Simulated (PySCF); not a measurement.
Screening by computed properties: pick the candidate that meets the target.

Each SMILES stands for a single optimised conformer of the isolated species, non-relativistic unless stated; the electronic structure was computed with PySCF and density fitting.

Dipoles, sizes and rotational constants follow the conformer. The torsions of the flexible species, by atom-mapped SMILES:
- `[CH3:1][CH2:2][C@@H:3]([CH3:4])[n:5]1[n:6][cH:7][cH:8][n:9]1`: C1–C2–C3–C4 175°, C2–C3–N5–N6 121°
- `[Cl:1][C:2]([Cl:3])([Cl:4])[CH:5]1[CH:6]=[CH:7][CH:8]=[CH:9][CH:10]=[CH:11]1`: Cl1–C2–C5–C6 57°
- `[CH3:1][CH:2]([CH3:3])[c:4]1[n:5][n:6][cH:7][n:8]1[CH3:9]`: C1–C2–C4–N5 -78°
- `[CH3:1][S:2][CH2:3][PH:4][CH:5]1[CH2:6][CH2:7][CH2:8]1`: C1–S2–C3–P4 64°, S2–C3–P4–C5 75°, C3–P4–C5–C6 60°
- `[CH2:1]=[CH:2][c:3]1[s:4][cH:5][cH:6][c:7](=[O:8])[c:9]1[F:10]`: C1–C2–C3–S4 0°
- `[CH3:1][CH2:2][n:3]1[n:4][c:5]([CH3:6])[c:7]([CH3:8])[n:9]1`: C1–C2–N3–N4 -89°

Task: Wanted: dipole moment below 0.4 D (PBE0/pcSseg-1) and HOMO–LUMO gap above 4.9 eV (PBE0/pcSseg-1), at GFN2-xTB geometries. Which candidate meets both?
A. `CCn1nc(C)c(C)n1`
B. `C1C(CC1)PCSC`
C. `ClC(Cl)(Cl)C1C=CC=CC=C1`
D. `CC[C@@H](C)n1nccn1`
E. `CC(C)c1nncn1C`
F. `C=Cc1sccc(=O)c1F`

Result: A. Computed values:
```
                species  dipole moment  HOMO–LUMO gap
        CCn1nc(C)c(C)n1         0.24 D        7.20 eV
     CC[C@@H](C)n1nccn1         0.60 D        7.64 eV
           C1C(CC1)PCSC         0.91 D        6.86 eV
ClC(Cl)(Cl)C1C=CC=CC=C1         2.29 D        5.05 eV
       C=Cc1sccc(=O)c1F         4.92 D        4.72 eV
          CC(C)c1nncn1C         6.01 D        7.47 eV
```

Task: Wanted: HOMO energy above -6.5 eV (PBE0/pcSseg-1) and smallest rotational constant below 1 GHz (GFN2-xTB), at GFN2-xTB geometries. Which candidate meets both?
A. `C1CC(C1)PCSC`
B. `[C]=C=[C]` [singlet]
C. `ClC(Cl)(Cl)C1C=CC=CC=C1`
D. `CC[C@@H](C)n1nccn1`

Result: A. Computed values:
| species | HOMO energy | smallest rotational constant |
| --- | --- | --- |
| [C]=C=[C] [singlet] | -9.50 eV | 12.698 GHz |
| CC[C@@H](C)n1nccn1 | -7.53 eV | 1.133 GHz |
| ClC(Cl)(Cl)C1C=CC=CC=C1 | -6.71 eV | 0.577 GHz |
| C1CC(C1)PCSC | -6.25 eV | 0.670 GHz |

Timing: 7 timed runs behind this (PBE0/pcSseg-1 NMR shielding; inputs of 3 to 21 atoms) needed 1.5 s to 2.5 min of wall time each (median 1.9 min), on one thread of Arm Neoverse V1 (where recorded). Some hosts were shared, so the times are rough.
